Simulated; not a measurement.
**A rate constant, worked out**

An elementary step of SiNH5, closed shell (SiH₂ + NH₃ → SiNH₅ ([NH2][SiH3]); H–N broken or loosened, Si–H, Si–N formed or tightened). The start structure is the complex of the reactants, bound by 1.26 eV, and the electronic barrier above it is 1.657 eV by CCSD(T) at an estimated basis limit (MP2 extrapolated from triple and quadruple zeta, plus CCSD(T) − MP2 in triple zeta). Program: an electronic-structure code. Basis: def2-TZVPP and def2-QZVPP. Cores are frozen in the correlated methods. Extrapolation: Hartree–Fock as exp(−7.88 √X), correlation as X^−2.97. Harmonic wavenumbers at PBE0-D4/def2-TZVP, in cm⁻¹:

Start: 172, 428, 552, 557, 861, 869, 971, 1249, 1652, 1655, 2007, 2008, 3492, 3609, 3610.

Saddle: 1591i, 318, 532, 618, 670, 761, 874, 948, 1178, 1533, 1882, 2121, 2177, 3492, 3644.

Question: Work out the transition-state-theory rate constant at 500 K from these numbers alone (harmonic vibrations; rotation, path degeneracy and anharmonicity left out), and the Wigner tunnelling factor. Use 1 cm⁻¹ = 1.2398 × 10⁻⁴ eV and k_B = 8.617 × 10⁻⁵ eV/K.

Answer: Zero-point energies, half the sums: start 23692/2 cm⁻¹ = 1.4687 eV; saddle, real modes only, 20748/2 cm⁻¹ = 1.2862 eV.
Barrier with zero-point energy: 1.657 + 1.2862 − 1.4687 = 1.4745 eV.
k_BT = 0.04309 eV, so the barrier is 34.22 k_BT.
Vibrational partition functions from the zero-point level, ln q = −Σ ln(1 − exp(−hν/k_BT)): start 2.027, saddle 1.423.
k = (k_BT/h) exp(ln q‡ − ln q) exp(−E0/k_BT), with log₁₀(k_BT/h in s⁻¹) = 13.02: log₁₀ k = 13.02 + (-0.604 − 34.22)/2.3026 = -2.10, so k ≈ 8 × 10^(-3) s⁻¹.
Wigner factor: 1 + (hν‡/k_BT)²/24 = 1 + (4.58)²/24 = 1.87, too large for this simple formula to be trusted. A change of 1 kcal/mol (0.043 eV) in the barrier would change k by a factor of 2.7 at this temperature.

No T1 diagnostic of these runs exceeds 0.014. The restricted Hartree–Fock reference is unstable towards an unrestricted one at one or more of these structures.

Losses and insertions of silylenes and their heavier kin drive the gas-phase chemistry of silicon and germanium vapour deposition.

Labels in which every atom is bracketed show which atoms are joined, not bond orders.

For scale, one of the runs: CCSD(T)/def2-TZVPP, 143 basis functions, launched by `dft run in.yaml --threads 2 --pin off --events-out ev --progress --plain --max-ram 4352MiB`. Hardware: 2 CPU threads of an Arm Neoverse V2, shared host. Wall time 7 s; peak host memory 0.79 GiB.
